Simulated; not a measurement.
Molecule: C₇H₁₃, net charge 0, doublet state. It need not be the lowest isomer of its formula. SMILES: C=CCC[C](C)C
Coordinates optimised at B3LYP-D3(BJ)/def2-TZVP:
```xyz
20

C     -1.9811    -0.7379    -1.2519
C     -1.5725    -0.0228    -0.0100
C     -2.2218     1.2810     0.3043
C     -0.2614    -0.3519     0.6195
C      0.9435     0.3442    -0.0724
C      2.2420     0.0236     0.5951
C      3.2458    -0.6419     0.0376
H     -1.6330    -1.7732    -1.2559
H     -1.5699    -0.2611    -2.1570
H     -3.0675    -0.7396    -1.3763
H     -2.0408     1.5850     1.3379
H     -1.8450     2.0954    -0.3365
H     -3.3024     1.2420     0.1419
H     -0.2651    -0.0559     1.6740
H     -0.0854    -1.4312     0.5907
H      0.9814     0.0459    -1.1228
H      0.7751     1.4258    -0.0500
H      2.3365     0.3513     1.6281
H      3.1922    -0.9908    -0.9879
H      4.1567    -0.8593     0.5805
```
Charge 0, spin multiplicity 2.


Property: enthalpy of formation at 298 K (from the atomisation energy, B3LYP-D3(BJ)/def2-TZVP harmonic zero-point and thermal terms from the program, and the atoms' enthalpies of formation in the G2/97 table; no spin-orbit terms, and no core term in the frozen-core levels), in kcal/mol. Correlated levels leave the core frozen unless marked. Open shells are spin-unrestricted. Spin-orbit coupling is left out. Non-relativistic. The coupled-cluster limit lacks core correlation, which all-electron functionals hold. CBS marks a two-point X^-3 extrapolation of the correlation energy; Hartree-Fock from the larger set. [CCSD(T)-MP2]/basis is that difference in the basis named.

```
level                                                     program  enthalpy of formation at 298 K (kcal/mol)
-------------------------------------------------  --------------  -----------------------------------------
HF/cc-pVDZ                                                unnamed                                      515.0
SVWN5/def2-TZVPD                                          unnamed                                     -231.6
r2SCAN/def2-TZVPD                                         unnamed                                       24.1
B3LYP/def2-TZVPD                                          unnamed                                       41.4
PBE0-D3(BJ)/def2-TZVPD                            unnamed + dftd3                                       10.0
r2SCAN0-D4/def2-TZVPD                             unnamed + dftd4                                       38.6
HSE06-D4/def2-TZVPD                               unnamed + dftd4                                        9.5
LC-wPBE-D4/def2-TZVPD                             unnamed + dftd4                                       19.0
B2GP-PLYP-D4/def2-TZVPD                           unnamed + dftd4                                       51.8
B2GP-PLYP/def2-TZVPD                                      unnamed                                       55.9
RI-MP2/cc-pVTZ                                            unnamed                                       54.9
SCS-MP2/6-31G*                                            unnamed                                      185.2
CCSD/6-31G                                                unnamed                                      273.4
CCSD(T)/6-31G*                                            unnamed                                      183.8
RI-MP2/CBS(cc-pVTZ,cc-pVQZ)+[CCSD(T)-MP2]/cc-pVTZ         unnamed                                       31.4
```
